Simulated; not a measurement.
Born–Oppenheimer molecular dynamics of Cl2Mg (3 atoms, charge 0, multiplicity 1). It starts from a relaxed structure.

All numbers below come from UKS r2SCAN-D4/6-31G* in the program.

```
ensemble                      : NVE (Milne-controlled integrator)
time step                     : 2 fs
steps asked                   : 257
starting velocities drawn for : 1500 K
seed                          : 524326
```

First frame:

```xyz
3
Properties=species:S:1:pos:R:3
Cl 0.469 2.061 0.474
Mg -0.007 -0.021 -0.005
Cl -0.473 -2.106 -0.482
```

Question: What does the run give?

Answer: The run went to its last step.

```json
{
 "steps done": "257",
 "time covered": "514 fs",
 "mean temperature over the second half": "802 K",
 "spread of the potential energy over the second half": "15.5 meV per atom",
 "mean potential energy of the second half above the start": "30.1 meV per atom"
}
```

The conserved energy stayed within 0.0067 meV per atom of its start (net change 0.00033 meV per atom), so the integration is sound. The temperature averaged 0.53 of the 1500 K drawn at the start: a run that starts near a minimum puts about half its kinetic energy into the potential. A run of 0.51 ps of so small a system gives no equilibrium averages.

Question: What happens to the structure?

Answer: The same pairs are bonded in the first frame and the last. Pairs count as bonded within 1.25 times the sum of covalent radii (0.12 Å more for H–H). This is one draw of velocities; another would differ in detail.

Question: How do temperature and energy run in time?

Answer: 
| time (fs) | T (K) | potential energy less start (eV) | conserved less start (meV/atom) |
| --- | --- | --- | --- |
| 0.0 | 1500 | 0.000 | 0.00 |
| 24.0 | 1039 | 0.060 | 0.00 |
| 48.0 | 698 | 0.104 | 0.00 |
| 72.0 | 73 | 0.184 | 0.00 |
| 96.0 | 490 | 0.131 | 0.00 |
| 120.0 | 682 | 0.106 | 0.00 |
| 144.0 | 1209 | 0.038 | 0.00 |
| 168.0 | 721 | 0.101 | 0.00 |
| 192.0 | 1149 | 0.045 | 0.00 |
| 216.0 | 425 | 0.139 | 0.00 |
| 240.0 | 628 | 0.113 | 0.00 |
| 264.0 | 222 | 0.165 | 0.00 |
| 288.0 | 852 | 0.084 | 0.00 |
| 312.0 | 1210 | 0.037 | 0.00 |
| 336.0 | 1258 | 0.031 | 0.00 |
| 360.0 | 521 | 0.127 | 0.00 |
| 384.0 | 541 | 0.124 | 0.00 |
| 408.0 | 274 | 0.158 | 0.00 |
| 432.0 | 895 | 0.078 | 0.00 |
| 456.0 | 740 | 0.098 | 0.00 |
| 480.0 | 873 | 0.081 | 0.00 |
| 504.0 | 1320 | 0.023 | 0.00 |

The run took 22 min on 1 CPU thread of a shared host.
